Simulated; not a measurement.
OSi, charge -1, doublet, at a GFN2-xTB geometry (a state made from the parent by changing its charge; the spin is typed, not shown lowest) (a gas-phase anion, which may not be bound at this level). Base run: B3LYP/6-31G* run with an electronic-structure code.

Input for the program:
Input:
```yaml
crystal:
  periodic: [false, false, false]
  atoms:
    - {symbol: Si, position_ang: [-0.00000000, -0.00000000, -0.57598092]}
    - {symbol: O, position_ang: [0.00000000, 0.00000000, 1.00796661]}
basis:
  gaussian:
    orbitals: 6-31G*
hamiltonian:
  xc: b3lyp
total_charge: -1
magnetization: {spin_polarized: true, initial_magnetization: 1}
```

The base run was repeated with changes; each row names its change, and settings that it needs were set with it.

```json
[
 {"change": "base", "ΔE vs base (kcal/mol)": "0.000", "<S^2>": "0.752"},
 {"change": "reference = restricted open-shell", "ΔE vs base (kcal/mol)": "0.461", "<S^2>": "0.750"},
 {"change": "charge = -1; multiplicity = 6", "ΔE vs base (kcal/mol)": "219.6", "<S^2>": "8.753"},
 {"change": "charge = 0; multiplicity = 3; reference = restricted open-shell", "ΔE vs base (kcal/mol)": "83.8", "<S^2>": "2.000"},
 {"change": "charge = -2; multiplicity = 1", "ΔE vs base (kcal/mol)": "___", "<S^2>": "0.000"},
 {"change": "charge = -1; multiplicity = 4", "ΔE vs base (kcal/mol)": "79.6", "<S^2>": "3.756"},
 {"change": "charge = -1; multiplicity = 4; reference = restricted open-shell", "ΔE vs base (kcal/mol)": "81.1", "<S^2>": "3.750"},
 {"change": "charge = 1; multiplicity = 2", "ΔE vs base (kcal/mol)": "___", "<S^2>": "___"},
 {"change": "charge = 0; multiplicity = 3", "ΔE vs base (kcal/mol)": "82.4", "<S^2>": "2.006"},
 {"change": "charge = 0; multiplicity = 1", "ΔE vs base (kcal/mol)": "___", "<S^2>": "0.000"}
]
```

Question: What belongs in the gaps?

Answer: 
- charge = -2; multiplicity = 1, ΔE vs base (kcal/mol): 178.1
- charge = 1; multiplicity = 2, ΔE vs base (kcal/mol): 250.5
- charge = 1; multiplicity = 2, <S^2>: 0.760
- charge = 0; multiplicity = 1, ΔE vs base (kcal/mol): -10.84

All states are at the same geometry, so the differences are vertical. Another spin state of an ion may lie lower. Anions depend strongly on diffuse functions, and one that lies above the neutral species isn't bound at this level. A row whose <S^2> is well above S(S+1) is a mixture of spin states.
